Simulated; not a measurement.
Program: an electronic-structure code.

Input:

```yaml
crystal:
  periodic: [false, false, false]
  atoms:
    - { symbol: O, position_ang: [-1.69299, 0.007773, -0.580928] }
    - { symbol: Si, position_ang: [-0.127288, 0.735602, -0.347812] }
    - { symbol: Si, position_ang: [0.90158, -1.023101, 0.737356] }
    - { symbol: H, position_ang: [-2.240336, 0.731595, -1.082407] }
    - { symbol: H, position_ang: [0.670822, 0.993943, -1.555593] }
    - { symbol: H, position_ang: [-0.055641, 1.878333, 0.574552] }
    - { symbol: H, position_ang: [2.297531, -1.015488, 1.212396] }
    - { symbol: H, position_ang: [0.246322, -2.308647, 1.042436] }
total_charge: 1
basis:
  gaussian: { orbitals: STO-3G }
hamiltonian:
  xc: revpbe
md:
  timestep: 0.5
  n_steps: 25
  ensemble: nvt_nose_hoover
  temperature: 100000.0
  initial_velocities: maxwell_boltzmann
  seed: 210465
```

Launched with:

```bash
$ dft run input.yaml --threads 1 --pin off --max-ram 2048MiB --backend cpu --events-out ev --progress --plain --runs-dir out
```

Q: What happens when this is run, and what is wrong with the input?

A: The starting temperature is far beyond what bonds survive. The program accepted the input, but its numbers aren't properties of this system. The run went to its last step.

```
md step     0: t =     0.00 fs  T = 100000.0 K  F+E_penalty+E_count = -17661.75804962 eV  E_kin = 77.555999 eV  conserved = -17584.20205026 eV  (81 SCF iters)
md step     1: t =     0.50 fs  T = 79860.3 K  F+E_penalty+E_count = -17650.27242658 eV  E_kin = 61.936438 eV  conserved = -17588.33606670 eV  (26 SCF iters)
md step     2: t =     1.00 fs  T = 70834.5 K  F+E_penalty+E_count = -17622.59776140 eV  E_kin = 54.936410 eV  conserved = -17567.66204007 eV  (32 SCF iters)
md step     3: t =     1.50 fs  T = 132271.4 K  F+E_penalty+E_count = -17657.25363958 eV  E_kin = 102.584386 eV  conserved = -17554.67157699 eV  (42 SCF iters)
md step     4: t =     2.00 fs  T = 128549.4 K  F+E_penalty+E_count = -17653.04543651 eV  E_kin = 99.697773 eV  conserved = -17553.35087787 eV  (35 SCF iters)
md step     5: t =     2.50 fs  T = 124290.1 K  F+E_penalty+E_count = -17649.73498596 eV  E_kin = 96.394400 eV  conserved = -17553.34326675 eV  (41 SCF iters)
md step     6: t =     3.00 fs  T = 122071.0 K  F+E_penalty+E_count = -17648.20746669 eV  E_kin = 94.673346 eV  conserved = -17553.53510728 eV  (90 SCF iters)
md step     7: t =     3.50 fs  T = 120460.6 K  F+E_penalty+E_count = -17646.98524395 eV  E_kin = 93.424384 eV  conserved = -17553.55913577 eV  (61 SCF iters)
md step     8: t =     4.00 fs  T = 118778.8 K  F+E_penalty+E_count = -17645.67393614 eV  E_kin = 92.120089 eV  conserved = -17553.54849988 eV  (48 SCF iters)
md step     9: t =     4.50 fs  T = 117086.8 K  F+E_penalty+E_count = -17644.34888104 eV  E_kin = 90.807841 eV  conserved = -17553.53126058 eV  (50 SCF iters)
md step    10: t =     5.00 fs  T = 115649.4 K  F+E_penalty+E_count = -17643.21838948 eV  E_kin = 89.693035 eV  conserved = -17553.51042834 eV  (56 SCF iters)
md step    11: t =     5.50 fs  T = 114659.7 K  F+E_penalty+E_count = -17642.46688281 eV  E_kin = 88.925501 eV  conserved = -17553.52065969 eV  (57 SCF iters)
md step    12: t =     6.00 fs  T = 114072.3 K  F+E_penalty+E_count = -17642.02711508 eV  E_kin = 88.469923 eV  conserved = -17553.53005892 eV  (49 SCF iters)
md step    13: t =     6.50 fs  T = 113741.9 K  F+E_penalty+E_count = -17641.78338630 eV  E_kin = 88.213633 eV  conserved = -17553.53561008 eV  (52 SCF iters)
md step    14: t =     7.00 fs  T = 113582.6 K  F+E_penalty+E_count = -17641.67043870 eV  E_kin = 88.090124 eV  conserved = -17553.53856677 eV  (56 SCF iters)
md step    15: t =     7.50 fs  T = 113602.6 K  F+E_penalty+E_count = -17641.74433012 eV  E_kin = 88.105669 eV  conserved = -17553.58871133 eV  (107 SCF iters)
md step    16: t =     8.00 fs  T = 113756.5 K  F+E_penalty+E_count = -17641.87387785 eV  E_kin = 88.224997 eV  conserved = -17553.59011920 eV  (65 SCF iters)
md step    17: t =     8.50 fs  T = 113947.6 K  F+E_penalty+E_count = -17642.03207164 eV  E_kin = 88.373177 eV  conserved = -17553.59069595 eV  (59 SCF iters)
md step    18: t =     9.00 fs  T = 114162.2 K  F+E_penalty+E_count = -17642.20916583 eV  E_kin = 88.539662 eV  conserved = -17553.59123057 eV  (60 SCF iters)
md step    19: t =     9.50 fs  T = 114387.1 K  F+E_penalty+E_count = -17642.39509144 eV  E_kin = 88.714038 eV  conserved = -17553.59205403 eV  (63 SCF iters)
md step    20: t =    10.00 fs  T = 114604.6 K  F+E_penalty+E_count = -17642.57606997 eV  E_kin = 88.882773 eV  conserved = -17553.59290671 eV  (52 SCF iters)
md step    21: t =    10.50 fs  T = 114796.6 K  F+E_penalty+E_count = -17642.73756177 eV  E_kin = 89.031644 eV  conserved = -17553.59346016 eV  (51 SCF iters)
md step    22: t =    11.00 fs  T = 114949.9 K  F+E_penalty+E_count = -17642.86913557 eV  E_kin = 89.150563 eV  conserved = -17553.59336500 eV  (45 SCF iters)
md step    23: t =    11.50 fs  T = 115063.3 K  F+E_penalty+E_count = -17642.96950823 eV  E_kin = 89.238496 eV  conserved = -17553.59236624 eV  (42 SCF iters)
md step    24: t =    12.00 fs  T = 115151.3 K  F+E_penalty+E_count = -17643.05006130 eV  E_kin = 89.306753 eV  conserved = -17553.59053068 eV  (43 SCF iters)
md step    25: t =    12.50 fs  T = 115242.5 K  F+E_penalty+E_count = -17643.13355624 eV  E_kin = 89.377470 eV  conserved = -17553.58848195 eV  (518 SCF iters)
Total energy: -17643.13359503 eV, -648.3732006718 hartree
Atom 0 at    -2.024574    -0.792214     0.109850 Å, force     1.667058    -0.581610    -0.161490 eV/Å
Atom 1 at     0.713391     1.296755    -0.120110 Å, force    -0.473570     2.193040    -1.004184 eV/Å
Atom 2 at     0.503699    -1.234392     0.623501 Å, force    -4.636630     5.353528     0.756590 eV/Å
Atom 3 at    -4.338969     1.251620   -12.767179 Å, force    -0.003546     0.001100    -0.010282 eV/Å
Atom 4 at    -3.781168    -0.515873    -1.504649 Å, force     1.501844    -0.205232     1.046250 eV/Å
Atom 5 at    -0.637032     2.841767    -0.724159 Å, force     2.170594    -3.034819     1.331030 eV/Å
Atom 6 at     1.754333     2.216152     0.672362 Å, force    -1.250639    -1.332345    -0.510905 eV/Å
Atom 7 at     0.847163    -2.564426     0.378943 Å, force     1.024888    -2.393663    -1.447009 eV/Å
Dipole moment:    -0.355977     0.130859    -2.048429 e Å
```

The revPBE/STO-3G dynamics run behind this (8 atoms in its input) took 21 s (wall time) on one thread of Intel Xeon 6975P-C (Granite Rapids), with a peak memory of 0.1 GiB. The host was shared, and the program was a development build.
